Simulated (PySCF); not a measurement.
H2S, triplet, at the geometry of the source list (a higher spin typed on purpose: for a closed-shell molecule this is an excited state); CCSD(T)/6-31G** run with PySCF.

The PySCF input:
```python
from pyscf import gto, scf, cc

mol = gto.M(
    atom='''
S    -0.036100    0.612300   -0.000000
H    -0.937100   -0.362400   -0.000000
H     0.973200   -0.249900    0.000000
''',
    basis='6-31g**',
    charge=0,
    spin=2,
    verbose=4,
)

mf = scf.UHF(mol)
mf.kernel()

mycc = cc.CCSD(mf)
mycc.kernel()
et = mycc.ccsd_t()
print('E(CCSD(T)) = %.10f' % (mycc.e_tot + et))
```

**Question.** What does PySCF print? Leave out banner, timings and long lists.

**Answer.** 
```
PySCF version 2.14.0

[INPUT] verbose = 4
[INPUT] num. atoms = 3
[INPUT] num. electrons = 18
[INPUT] charge = 0
[INPUT] spin (= nelec alpha-beta = 2S) = 2
[INPUT] symmetry False subgroup None
[INPUT] Mole.unit = angstrom
[INPUT] Symbol           X                Y                Z      unit          X                Y                Z       unit  Magmom
[INPUT]  1 S     -0.036100000000   0.612300000000   0.000000000000 AA   -0.068219113097   1.157079306071   0.000000000000 Bohr   0.0
[INPUT]  2 H     -0.937100000000  -0.362400000000   0.000000000000 AA   -1.770862351330  -0.684836747542   0.000000000000 Bohr   0.0
[INPUT]  3 H      0.973200000000  -0.249900000000   0.000000000000 AA    1.839081464427  -0.472242558529   0.000000000000 Bohr   0.0

nuclear repulsion = 13.0336731671505
number of shells = 14
number of NR pGTOs = 65
number of NR cGTOs = 28
basis = 6-31g**
ecp = {}

******** <class 'pyscf.scf.uhf.UHF'> ********
method = UHF
initial guess = minao
damping factor = 0
level_shift factor = 0
DIIS = <class 'pyscf.scf.diis.CDIIS'>
diis_start_cycle = 1
diis_space = 8
diis_damp = 0
SCF conv_tol = 1e-09
SCF conv_tol_grad = None
SCF max_cycles = 50
direct_scf = True
direct_scf_tol = 1e-13
number electrons alpha = 10  beta = 8
Set gradient conv threshold to 3.16228e-05
init E= -398.518807600562

cycle= 1 E= -398.444411747846  delta_E= 0.0744  |g|= 0.161  |ddm|=  3.4
cycle= 2 E= -398.465456972056  delta_E= -0.021  |g|= 0.0437  |ddm|= 0.451
cycle= 3 E= -398.467202550748  delta_E= -0.00175  |g|= 0.0166  |ddm|= 0.0831
cycle= 4 E= -398.467602956945  delta_E= -0.0004  |g|= 0.00409  |ddm|= 0.059
cycle= 5 E= -398.467631781988  delta_E= -2.88e-05  |g|= 0.00119  |ddm|= 0.0139
cycle= 6 E= -398.467634675447  delta_E= -2.89e-06  |g|= 0.000432  |ddm|= 0.00501
cycle= 7 E= -398.467635133372  delta_E= -4.58e-07  |g|= 0.000155  |ddm|= 0.00235
cycle= 8 E= -398.467635191169  delta_E= -5.78e-08  |g|= 3.07e-05  |ddm|= 0.00104
cycle= 9 E= -398.467635192964  delta_E= -1.8e-09  |g|= 7.47e-06  |ddm|= 0.000154
cycle= 10 E= -398.467635193118  delta_E= -1.54e-10  |g|= 3.25e-06  |ddm|= 7.78e-05
Extra cycle  E= -398.467635193154  delta_E= -3.61e-11  |g|= 2.72e-06  |ddm|= 4.06e-05
converged SCF energy = -398.467635193154  <S^2> = 2.0163617  2S+1 = 3.010888

******** <class 'pyscf.cc.uccsd.UCCSD'> ********
CC2 = 0
CCSD nocc = (np.int64(10), np.int64(8)), nmo = (28, 28)
max_cycle = 50
direct = 0
conv_tol = 1e-07
conv_tol_normt = 1e-06
diis_space = 6
diis_start_cycle = 0
diis_start_energy_diff = 1e+09
Init t2, MP2 energy = -0.123390356867797
Init E_corr(UCCSD) = -0.123390356883153
cycle = 1  E_corr(UCCSD) = -0.140683725937562  dE = -0.0172933691  norm(t1,t2) = 0.0457305
cycle = 2  E_corr(UCCSD) = -0.144791424192836  dE = -0.00410769826  norm(t1,t2) = 0.0178097
cycle = 3  E_corr(UCCSD) = -0.14709478948759  dE = -0.00230336529  norm(t1,t2) = 0.00878265
cycle = 4  E_corr(UCCSD) = -0.146976261212451  dE = 0.000118528275  norm(t1,t2) = 0.0022178
cycle = 5  E_corr(UCCSD) = -0.146989658018303  dE = -1.33968059e-05  norm(t1,t2) = 0.00056569
cycle = 6  E_corr(UCCSD) = -0.146993710632199  dE = -4.0526139e-06  norm(t1,t2) = 0.00014627
cycle = 7  E_corr(UCCSD) = -0.146992655036214  dE = 1.05559599e-06  norm(t1,t2) = 5.01705e-05
cycle = 8  E_corr(UCCSD) = -0.14699281079655  dE = -1.55760337e-07  norm(t1,t2) = 1.58771e-05
cycle = 9  E_corr(UCCSD) = -0.146992903199428  dE = -9.24028775e-08  norm(t1,t2) = 6.13504e-06
cycle = 10  E_corr(UCCSD) = -0.146992893045887  dE = 1.01535409e-08  norm(t1,t2) = 2.41774e-06
cycle = 11  E_corr(UCCSD) = -0.146992911185884  dE = -1.8139997e-08  norm(t1,t2) = 1.77408e-06
cycle = 12  E_corr(UCCSD) = -0.146992942102245  dE = -3.09163608e-08  norm(t1,t2) = 1.36151e-06
cycle = 13  E_corr(UCCSD) = -0.146992930785374  dE = 1.13168705e-08  norm(t1,t2) = 7.36211e-07
UCCSD converged
E(UCCSD) = -398.6146281239394  E_corr = -0.1469929307853742
UCCSD(T) correction = -0.0029206369585038
E(CCSD(T)) = -398.6175487609
```
